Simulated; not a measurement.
Input file:

```yaml
crystal:
  periodic: [false, false, false]
  atoms:
    - {symbol: C, position_ang: [0.000000, 0.000000, 0.060646]}
    - {symbol: H, position_ang: [0.000000, 0.756589, -0.991043]}
    - {symbol: H, position_ang: [0.000000, 0.000000, 1.259429]}
    - {symbol: H, position_ang: [0.000000, -0.756589, -0.991043]}
basis:
  gaussian: {orbitals: STO-3G}
total_charge: 1
magnetization: {spin_polarized: true, initial_magnetization: 2}
hamiltonian: {xc: hf}
output: {forces: true, orbitals: {seedname: orbitals}}
```

```sh
$ dft run in.yaml --threads 1 --pin off --events-out ev --progress --plain --max-ram 2393MiB
```

The program prints:

```
98 factors; integrals over basis functions are off by at most 2.3e-5 eV
mean field evaluation 1: about -1050.2747 eV, gradient 5.9e0 eV
mean field evaluation 2: about -1050.2730 eV, gradient 5.9e0 eV
mean field evaluation 4: about -1050.6369 eV, gradient 9.7e-1 eV
mean field evaluation 8: about -1050.6589 eV, gradient 1.1e-2 eV
mean field -1050.65887761 eV, -38.6110015899 hartree, gradient 3.6e-5 eV, S^2 2.032173; 0 other end points of the search recorded, 0 dependent functions left out
the calculation of the forces begins
reference -1050.65887761 eV, -38.6110015899 hartree; 5, 3 occupied and 3, 5 virtual orbitals, 98 factors
Total energy: -1050.65887761 eV, -38.6110015899 hartree
Atom 0 at     0.000000     0.000000     0.060646 Å, force    -0.000000     0.000000    -1.694828 eV/Å
Atom 1 at     0.000000     0.756589    -0.991043 Å, force     0.000000    -0.897653     2.406490 eV/Å
Atom 2 at     0.000000     0.000000     1.259429 Å, force    -0.000000     0.000000    -3.118152 eV/Å
Atom 3 at     0.000000    -0.756589    -0.991043 Å, force    -0.000000     0.897653     2.406490 eV/Å
Dipole moment:    -0.000000     0.000000    -0.328938 e Å
```

Forces (eV/Å):
```
C    0.000  0.000 -1.695
H    0.000 -0.898  2.406
H    0.000  0.000 -3.118
H    0.000  0.898  2.406
```

Ran on 1 thread of Arm Neoverse V1, shared host: 0.06 s wall, 0.06 GiB peak host memory.
